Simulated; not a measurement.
Job for the program: U-CCSD(T)/def2-TZVPPD on NaF, a point of a bond scan (R = 2.601 Å). Files ending in .json are basis or fitting sets from the Basis Set Exchange.

Input:
```yaml
crystal:
  periodic: [false, false, false]
  atoms:
    - {symbol: Na, position_ang: [-0.00000000, -0.00000000, -0.86715616]}
    - {symbol: F, position_ang: [0.00000000, 0.00000000, 1.73431232]}
basis:
  gaussian:
    orbitals: def2-TZVPPD.json
correlation: {method: ccsd_t, electrons: outside_noble_gas}
scf: {omitted_lower_state_checks: [cluster_reference]}
magnetization: {spin_polarized: true, initial_magnetization: 0}
```

The head of its log:

```
WARN dft: RAYON_NUM_THREADS=1 ignored (pool sized by the plan → 1); use --threads N
Functional definition: HF
these checks for a lower state are left out or cut short: cluster_reference
integrals: 0.07 GiB planned
574 factors; integrals over basis functions are off by at most 5.5e-4 eV
mean field: 0.14 GiB planned
mean field evaluation 1: about -7108.5025 eV, gradient 2.8e1 eV
mean field evaluation 2: about -7108.5025 eV, gradient 2.8e1 eV
mean field evaluation 4: about -7111.2240 eV, gradient 9.0e-1 eV
mean field evaluation 8: about -7111.2280 eV, gradient 1.1e-3 eV
mean field evaluation 16: about -7109.2018 eV, gradient 1.4e-5 eV
mean field evaluation 32: about -7109.4822 eV, gradient 2.9e0 eV
mean field -7111.22802463 eV, -261.3328097416 hartree, gradient 1.2e-6 eV, S^2 0.000000; 5 other end points of the search recorded, 0 dependent functions left out
6 core orbitals not correlated
reference -7111.22802463 eV, -261.3328097416 hartree; 4, 4 occupied and 65, 65 virtual orbitals, 574 factors
```

What total energy does the run end on?

-261.6238 hartree (reference determinant -261.3328, T1 diagnostic 0.023).
